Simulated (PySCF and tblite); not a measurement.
Results of a calculation; reference values are marked as such.
System: C₄H₅ClO, numbered as in [CH2:1]=[C:2]([Cl:3])[C:4]([CH3:5])=[O:6].

The path came from a restrained scan, a climbing-image band and a saddle search at GFN2-xTB; energies are CAM-B3LYP/pcSseg-1 + D3(BJ), IEF-PCM chloroform//GFN2-xTB, thermal terms GFN2-xTB. Rates follow Eyring's equation with the number of equivalent paths and no tunnelling. (PySCF 2.14 with density fitting, tblite 0.8.)

Q: How high is the barrier to the rotation about the C2–C4 bond (torsion C1–C2–C4–C5 from 180° to 360°, rising), through which structure does it pass, and what rate follows at 298 K?

A: The electronic barrier is 5.0 kcal/mol and ΔG‡(298 K) 5.0 kcal/mol, over a C1 saddle with an imaginary mode of 44i cm⁻¹ (GFN2-xTB). With 2 equivalent paths, k is 2.6×10⁹ s⁻¹, a mean lifetime of the start of 380 ps against this motion. The end lies 0.1 kcal/mol above the start in free energy.

The calculation behind this (11 atoms in its input) took 62 s of wall time on one thread of Intel Xeon Platinum 8259CL, with a peak memory of 0.74 GiB. The host was shared with other jobs, which can slow a run.
